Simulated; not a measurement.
Input (CCSDT/cc-pVDZ):

Input:
```yaml
crystal:
  periodic: [false, false, false]
  atoms:
    - {symbol: O, position_ang: [-0.00000000, -0.00000000, -0.55280743]}
    - {symbol: O, position_ang: [0.00000000, 0.00000000, 0.55280743]}
basis:
  gaussian:
    orbitals: cc-pVDZ
total_charge: 1
magnetization: {spin_polarized: true, initial_magnetization: 1}
correlation: {method: ccsdt, electrons: outside_noble_gas}
```

Output:

```
Functional definition: HF
integrals: 0.01 GiB planned
436 factors; integrals over basis functions are off by at most 7.7e-8 eV
mean field: 0.06 GiB planned
mean field evaluation 1: about -4058.9736 eV, gradient 1.0e1 eV
mean field evaluation 2: about -4058.9785 eV, gradient 1.0e1 eV
mean field evaluation 4: about -4059.3665 eV, gradient 6.1e-1 eV
mean field evaluation 8: about -4059.3694 eV, gradient 1.7e-4 eV
mean field evaluation 16: about -4059.5560 eV, gradient 3.4e-2 eV
mean field evaluation 32: about -4059.3694 eV, gradient 8.1e-6 eV
mean field evaluation 64: about -4059.3479 eV, gradient 7.8e-1 eV
mean field evaluation 96: about -4045.2652 eV, gradient 4.1e1 eV
mean field -4059.55603009 eV, -149.1859324397 hartree, gradient 1.8e-6 eV, S^2 1.075692; 6 other end points of the search recorded, 0 dependent functions left out
determinant -4059.55603009 eV, -149.1859324397 hartree, with singles and doubles -4069.33597276 eV, -149.5453387040 hartree
determinant -4059.36940215 eV, -149.1790739896 hartree, with singles and doubles -4069.33735469 eV, -149.5453894888 hartree
determinant -4059.55603009 eV, -149.1859324397 hartree, with singles and doubles -4069.33661709 eV, -149.5453623825 hartree
determinant -4059.36940215 eV, -149.1790739896 hartree, with singles and doubles -4069.33754058 eV, -149.5453963204 hartree
2 core orbitals not correlated
reference -4059.36940215 eV, -149.1790739896 hartree; 6, 5 occupied and 20, 21 virtual orbitals, 436 factors
second order -10.14829492 eV of doubles, -0.00000000 eV of singles
coupled cluster: 0.09 GiB planned
cycle   1  -9.45011263 eV  change    7.0e-1 eV  update   9.9e-2
cycle   2  -10.07798553 eV  change   -6.3e-1 eV  update   4.8e-2
cycle   3  -10.32400060 eV  change   -2.5e-1 eV  update   1.5e-2
cycle   4  -10.31489662 eV  change    9.1e-3 eV  update   4.2e-3
cycle   5  -10.31468575 eV  change    2.1e-4 eV  update   2.0e-3
cycle   6  -10.31725817 eV  change   -2.6e-3 eV  update   6.9e-4
cycle   7  -10.31721027 eV  change    4.8e-5 eV  update   2.3e-4
cycle   8  -10.31708744 eV  change    1.2e-4 eV  update   8.5e-5
cycle   9  -10.31703032 eV  change    5.7e-5 eV  update   2.9e-5
cycle  10  -10.31702218 eV  change    8.1e-6 eV  update   1.4e-5
cycle  11  -10.31705635 eV  change   -3.4e-5 eV  update   6.1e-6
cycle  12  -10.31706070 eV  change   -4.4e-6 eV  update   1.9e-6
cycle  13  -10.31705861 eV  change    2.1e-6 eV  update   5.6e-7
cycle  14  -10.31705762 eV  change    9.9e-7 eV  update   2.3e-7
coupled cluster: 0.09 GiB planned
Total energy: -4069.68645977 eV, -149.5582188640 hartree
```
